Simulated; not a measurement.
Program: an electronic-structure code.

The input (input.yaml):

```yaml
crystal:
  periodic: [false, false, false]
  atoms:
    - { symbol: B, position_ang: [0.446193, 0.029918, 0.091867] }
    - { symbol: "N", position_ang: [0.701278, -0.016937, 1.4627] }
    - { symbol: H, position_ang: [-0.031426, -0.126281, 2.165548] }
    - { symbol: H, position_ang: [1.644566, 0.05643, 1.843224] }
    - { symbol: H, position_ang: [1.348292, 0.161418, -0.707663] }
    - { symbol: Cl, position_ang: [-1.226001, -0.104549, -0.503077] }
basis:
  gaussian: { orbitals: def2-SVP }
hamiltonian:
  xc: pbe
  dispersion: d4
neb:
  order_check: false
  images: 7
  f_tol: 0.03
  max_iterations: 8
  final_atoms:
    - { symbol: B, position_ang: [-0.05393084, -0.09892835, -0.89723964] }
    - { symbol: "N", position_ang: [1.35532052, -0.09533359, 1.61442941] }
    - { symbol: H, position_ang: [0.55663496, -0.71053482, 1.81263538] }
    - { symbol: H, position_ang: [0.99298777, 0.86484615, 1.56025299] }
    - { symbol: H, position_ang: [1.69360729, -0.34043062, 0.67269503] }
  initial_path: idpp
```

Launched with:

```bash
$ dft run input.yaml --threads 1 --pin off --max-ram 2048MiB --backend cpu --events-out ev --progress --plain --runs-dir out
```

Q: What does the program answer?

A: The input was rejected before any iteration.

```
Error: invalid value for `neb.final_atoms`: lists 5 atoms but crystal.atoms has 6 — the final endpoint must contain the same atoms in the same order
```

Timing: the PBE-D4/def2-SVP path search behind this (6 atoms in its input) lasted 0.03 s of wall time on one thread of Arm Neoverse V1. The host was shared, and the program was a development build.
